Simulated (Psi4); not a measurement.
# BF2 (SMILES F[B]F): UBOP/cc-pVDZ-F12 (density fitting), part 2 of 2

Psi4 1.11. Earlier steps stand in the parts before.

## Step 3: The distorted shape, same level

The input, bf2.in:

```
memory 1600 mb

molecule {
  0 2
  F      0.491937    -1.059238     0.198628
  B      0.299918     0.253866     0.177499
  F     -0.812501     0.737852    -0.387918
}

set {
  reference uks
  scf_type  df
}

e, wfn = energy("bop/cc-pVDZ-F12", return_wfn=True)
print_variables()
```

Command:

```console
$ psi4 -n 1 bf2.in bf2.out
```

bf2.out:

```text
Psi4 1.11 release

   => Loading Basis Set <=

    Name: CC-PVDZ-F12
    Role: ORBITAL
    Keyword: BASIS

         ---------------------------------------------------------
                                   SCF
                              UKS Reference
                        1 Threads,   1525 MiB Core
         ---------------------------------------------------------

  ==> Geometry <==

    Molecular point group: cs
    Full point group: Cs

    Geometry (in Angstrom), charge = 0, multiplicity = 2:

       Center              X                  Y                   Z               Mass
    ------------   -----------------  -----------------  -----------------  -----------------
         F            0.593421771762    -0.993165928474     0.000000000000    18.998403162730
         B            0.414162104541     0.321910425783     0.000000000000    11.009305360000
         F           -0.833422841240     0.806623399311     0.000000000000    18.998403162730

  Running in cs symmetry.

  Rotational constants: A =      4.31516  B =      0.33641  C =      0.31208 [cm^-1]
  Rotational constants: A = 129365.27466  B =  10085.41496  C =   9356.01309 [MHz]
  Nuclear repulsion =   54.395872811976133

  Charge       = 0
  Multiplicity = 2
  Electrons    = 23
  Nalpha       = 12
  Nbeta        = 11

  ==> Algorithm <==

  SCF Algorithm Type is DF.
  DIIS enabled.
  MOM disabled.
  Fractional occupation disabled.
  Guess Type is SAD.
  Energy threshold   = 1.00e-06
  Density threshold  = 1.00e-06
  Integral threshold = 1.00e-12

  ==> Primary Basis <==

  Basis Set: CC-PVDZ-F12
    Blend: CC-PVDZ-F12
    Number of shells: 36
    Number of basis functions: 90
    Number of Cartesian functions: 96
    Spherical Harmonics?: true
    Max angular momentum: 2

  ==> DFT Potential <==

   => LibXC <=

    Version 7.1.2

   => Composite Functional: BOP <=

    BOP GGA Exchange-Correlation Functional

    Deriv               =              1
    GGA                 =           TRUE
    Meta                =          FALSE

    Exchange Hybrid     =          FALSE
    MP2 Hybrid          =          FALSE

   => Exchange Functionals <=

    1.0000     XC_GGA_X_B88

   => Correlation Functionals <=

    1.0000   XC_GGA_C_OP_B88

   => LibXC Density Thresholds  <==

    XC_GGA_C_OP_B88:  1.00E-14
    XC_GGA_X_B88:  1.00E-15

   => Molecular Quadrature <=

    Radial Scheme          =       TREUTLER
    Pruning Scheme         =           NONE
    Nuclear Scheme         =       TREUTLER

    Blocking Scheme        =         OCTREE
    BS radius alpha        =              1
    Pruning alpha          =              1
    Radial Points          =             75
    Spherical Points       =            302
    Total Points           =          66695
    Total Blocks           =            561
    Max Points             =            256
    Max Functions          =             87
    Weights Tolerance      =       1.00E-15

   => Loading Basis Set <=

    Name: (CC-PVDZ-F12 AUX)
    Role: JKFIT
    Keyword: DF_BASIS_SCF

  ==> Integral Setup <==

  DFHelper Memory: AOs need 0.016 GiB; user supplied 0.970 GiB.
  SCF_SUBTYPE=INCORE selected. In-core MEM_DF algorithm will be used.
  Using in-core AOs.

  ==> MemDFJK: Density-Fitted J/K Matrices <==

    J tasked:                   Yes
    K tasked:                    No
    wK tasked:                   No
    Memory [MiB]:               993
    Algorithm:                 Core
    Schwarz Cutoff:           1E-12
    Mask sparsity (%):       1.0617
    Fitting Condition:        1E-10

   => Auxiliary Basis Set <=

  Basis Set: (CC-PVDZ-F12 AUX)
    Blend: DEF2-UNIVERSAL-JKFIT
    Number of shells: 75
    Number of basis functions: 229
    Number of Cartesian functions: 275
    Spherical Harmonics?: true
    Max angular momentum: 4

  Cached 100.0% of DFT collocation blocks in 0.147 [GiB].

  Minimum eigenvalue in the overlap matrix is 8.0076305183E-04.
  Reciprocal condition number of the overlap matrix is 1.3506797349E-04.
    Using symmetric orthogonalization.

  ==> Pre-Iterations <==

  SCF Guess: Superposition of Atomic Densities via on-the-fly atomic UHF (no occupation information).

   -------------------------
    Irrep   Nso     Nmo
   -------------------------
     A'        63      63
     A"        27      27
   -------------------------
    Total      90      90
   -------------------------

  ==> Iterations <==

                           Total Energy        Delta E     RMS |[F,P]|

   @DF-UKS iter SAD:  -224.17356054041545   -2.24174e+02   0.00000e+00
   @DF-UKS iter   1:  -224.53088101045677   -3.57320e-01   8.28114e-03 ADIIS/DIIS
   @DF-UKS iter   2:  -224.28043985378920    2.50441e-01   1.59036e-02 ADIIS/DIIS
   @DF-UKS iter   3:  -224.61709832407283   -3.36658e-01   1.48330e-03 ADIIS/DIIS
   @DF-UKS iter   4:  -224.62194900115048   -4.85068e-03   1.72656e-04 ADIIS/DIIS
   @DF-UKS iter   5:  -224.62198048927672   -3.14881e-05   1.30969e-04 ADIIS/DIIS
   @DF-UKS iter   6:  -224.62200260193381   -2.21127e-05   3.63772e-05 DIIS
   @DF-UKS iter   7:  -224.62200455490071   -1.95297e-06   2.49573e-06 DIIS
   @DF-UKS iter   8:  -224.62200456813906   -1.32383e-08   7.44271e-07 DIIS
  Energy and wave function converged.

  ==> Post-Iterations <==

   Electrons on quadrature grid:
      Nalpha   =   11.9999968185 ; deviation = -3.181e-06
      Nbeta    =   10.9999965036 ; deviation = -3.496e-06
      Ntotal   =   22.9999933221 ; deviation = -6.678e-06

   @Spin Contamination Metric:   1.427179020E-03
   @S^2 Expected:                7.500000000E-01
   @S^2 Observed:                7.514271790E-01
   @S   Expected:                5.000000000E-01
   @S   Observed:                5.000000000E-01

    Orbital Energies [Eh]
    ---------------------

    Alpha Occupied:

       1Ap   -24.325457     2Ap   -24.322310     3Ap    -6.673966
       4Ap    -1.153311     5Ap    -1.128363     6Ap    -0.534610
       7Ap    -0.494403     1App   -0.447907     8Ap    -0.443720
       2App   -0.399304     9Ap    -0.383526    10Ap    -0.215531

    Alpha Virtual:

       3App   -0.068111    11Ap     0.007108    12Ap     0.015065
      13Ap     0.016469     4App    0.024524    14Ap     0.115465
      15Ap     0.127264    16Ap     0.142825    17Ap     0.150299
       5App    0.156556     6App    0.158516    18Ap     0.163513
      19Ap     0.219453    20Ap     0.222696     7App    0.226771
      21Ap     0.318077    22Ap     0.340976    23Ap     0.383336
      24Ap     0.441021     8App    0.513424    25Ap     0.586434
       9App    0.590802    26Ap     0.787001    27Ap     0.830117
      10App    0.902170    28Ap     0.904586    11App    0.912913
      29Ap     0.926900    30Ap     0.936572    31Ap     0.969116
      12App    1.128788    32Ap     1.153455    33Ap     1.166508
      13App    1.331714    14App    1.353113    34Ap     1.398016
      35Ap     1.458648    36Ap     1.545492    37Ap     1.591764
      15App    1.617194    16App    1.702062    38Ap     1.825298
      39Ap     1.868612    40Ap     2.261390    17App    2.280764
      41Ap     2.292762    42Ap     2.379437    18App    2.392615
      43Ap     2.578868    44Ap     2.864623    19App    4.212448
      45Ap     4.228927    46Ap     4.234019    20App    4.238127
      47Ap     4.449080    48Ap     4.480052    49Ap     4.800911
      21App    5.134062    22App    5.153790    50Ap     5.168832
      51Ap     5.205055    23App    5.263538    24App    5.366531
      25App    5.399805    52Ap     5.400820    53Ap     5.440115
      54Ap     5.543725    55Ap     5.683515    56Ap     6.084774
      57Ap     6.370107    58Ap    11.773662    59Ap    11.816764
      26App   19.732713    27App   19.737553    60Ap    19.743237
      61Ap    19.751971    62Ap    20.054719    63Ap    20.122167

    Beta Occupied:

       1Ap   -24.323251     2Ap   -24.320061     3Ap    -6.663214
       4Ap    -1.148877     5Ap    -1.123705     6Ap    -0.528998
       7Ap    -0.487153     1App   -0.443731     8Ap    -0.430954
       2App   -0.398043     9Ap    -0.379608

    Beta Virtual:

      10Ap    -0.140261     3App   -0.034268    11Ap     0.014845
      12Ap     0.018592     4App    0.032939    13Ap     0.033526
      14Ap     0.125210    15Ap     0.138446    16Ap     0.151772
      17Ap     0.154307     5App    0.158253     6App    0.162653
      18Ap     0.171898    19Ap     0.225886    20Ap     0.247326
       7App    0.247940    21Ap     0.332014    22Ap     0.368871
      23Ap     0.392086    24Ap     0.461726     8App    0.544088
       9App    0.609555    25Ap     0.612563    26Ap     0.803194
      27Ap     0.851728    10App    0.904293    28Ap     0.911786
      11App    0.914597    29Ap     0.937770    30Ap     0.941291
      31Ap     0.971093    12App    1.155900    32Ap     1.161120
      33Ap     1.218143    13App    1.331766    14App    1.359366
      34Ap     1.404047    35Ap     1.465257    36Ap     1.559072
      37Ap     1.597916    15App    1.627055    16App    1.712636
      38Ap     1.832987    39Ap     1.888330    40Ap     2.303940
      41Ap     2.326792    17App    2.344622    42Ap     2.414498
      18App    2.421904    43Ap     2.603361    44Ap     2.886009
      19App    4.214129    45Ap     4.235588    20App    4.239973
      46Ap     4.239998    47Ap     4.457480    48Ap     4.489889
      49Ap     4.822256    21App    5.138893    22App    5.155776
      50Ap     5.174431    51Ap     5.210276    23App    5.282243
      24App    5.371938    25App    5.404780    52Ap     5.407325
      53Ap     5.446338    54Ap     5.551493    55Ap     5.711885
      56Ap     6.102459    57Ap     6.377115    58Ap    11.779533
      59Ap    11.821512    26App   19.733886    27App   19.738775
      60Ap    19.749029    61Ap    19.757847    62Ap    20.060442
      63Ap    20.127332

    Final Occupation by Irrep:
             Ap   App
    DOCC [     9,    2 ]
    SOCC [     1,    0 ]
    NA   [    10,    2 ]
    NB   [     9,    2 ]

  @DF-UKS Final Energy:  -224.62200456813906

   => Energetics <=

    Nuclear Repulsion Energy =             54.3958728119761332
    One-Electron Energy =                -419.3369492486945660
    Two-Electron Energy =                 165.2474618406515106
    DFT Exchange-Correlation Energy =     -24.9283899720721358
    Empirical Dispersion Energy =           0.0000000000000000
    VV10 Nonlocal Energy =                  0.0000000000000000
    Total Energy =                       -224.6220045681390616

  UHF NO Occupations:
  HONO-2 :    9 Ap 1.9997300
  HONO-1 :    2App 1.9996271
  HONO-0 :   10 Ap 1.0000000
  LUNO+0 :    3App 0.0003729
  LUNO+1 :   11 Ap 0.0002700
  LUNO+2 :   12 Ap 0.0000574
  LUNO+3 :   13 Ap 0.0000046

Computation Completed

Properties will be evaluated at   0.000000,   0.000000,   0.000000 [a0]

Properties computed using the SCF density matrix

 Multipole Moments:

 ------------------------------------------------------------------------------------
     Multipole            Electronic (a.u.)      Nuclear  (a.u.)        Total (a.u.)
 ------------------------------------------------------------------------------------

 L = 1.  Multiply by 2.5417464519 to convert [e a0] to [Debye]
 Dipole X            :          0.2845161           -0.1685619            0.1159542
 Dipole Y            :          0.1965162           -0.1310159            0.0655003
 Dipole Z            :          0.0000000            0.0000000            0.0000000
 Magnitude           :                                                    0.1331753

 ------------------------------------------------------------------------------------

	total time  =          3 seconds =       0.05 minutes

  Variable Map:
  ----------------------------------------------------------------------------
  "CURRENT ENERGY"              =>    -224.622004568139
  "CURRENT REFERENCE ENERGY"    =>    -224.622004568139
  "DD SOLVATION ENERGY"         =>       0.000000000000
  "DFT FUNCTIONAL TOTAL ENERGY" =>    -224.622004568139
  "DFT TOTAL ENERGY"            =>    -224.622004568139
  "DFT VV10 ENERGY"             =>       0.000000000000
  "DFT XC ENERGY"               =>     -24.928389972072
  "GRID ELECTRONS ALPHA"        =>      11.999996818530
  "GRID ELECTRONS BETA"         =>      10.999996503612
  "GRID ELECTRONS TOTAL"        =>      22.999993322142
  "NUCLEAR REPULSION ENERGY"    =>      54.395872811976
  "ONE-ELECTRON ENERGY"         =>    -419.336949248695
  "PCM POLARIZATION ENERGY"     =>       0.000000000000
  "PE ENERGY"                   =>       0.000000000000
  "SCF ITERATION ENERGY"        =>    -224.622004568139
  "SCF ITERATIONS"              =>       8.000000000000
  "SCF TOTAL ENERGY"            =>    -224.622004568139
  "TWO-ELECTRON ENERGY"         =>     165.247461840652
  "XC GRID RADIAL POINTS"       =>      75.000000000000
  "XC GRID SPHERICAL POINTS"    =>     302.000000000000
  "XC GRID TOTAL POINTS"        =>   66695.000000000000

  Array Variable Map:
  ----------------------------------------------------------------------------
  "CURRENT DIPOLE"              =>       0.115954197214 ... 0.000000000000 1 by 3
  "SCF DIPOLE"                  =>       0.115954197214 ... 0.000000000000 1 by 3
  "SCF TOTAL ENERGIES"          =>    -224.173560540415 ... -224.622004568139 1 by 9

    Psi4 run time: 0:00:03.23
```

Wall time 4.5 s (1 thread of AMD EPYC 7B13 (Zen 3), shared host); peak memory 0.37 GiB.

## Step 4: Outcome

This closing draws on all 2 parts.

Level: UBOP/cc-pVDZ-F12 (density fitting).

| quantity | value |
| --- | --- |
| first shape: total energy | -224.62167 Eh |
| first shape: dipole moment | 0.15 D |
| first shape: HOMO energy (highest over α and β) | -5.60 eV |
| first shape: LUMO energy (lowest over α and β) | -3.58 eV |
| first shape: ⟨S²⟩ | 0.751 |
| distorted shape: total energy | -224.62200 Eh |
| distorted shape: dipole moment | 0.34 D |
| distorted shape: HOMO energy (highest over α and β) | -5.86 eV |
| distorted shape: LUMO energy (lowest over α and β) | -3.82 eV |
| distorted shape: ⟨S²⟩ | 0.751 |
| energy change with the atoms displaced | -0.009 eV |

What this shows: With the atoms displaced the energy falls by 0.01 eV (0.2 kcal/mol). The first shape isn't relaxed at this level, so the change isn't measured from a minimum.
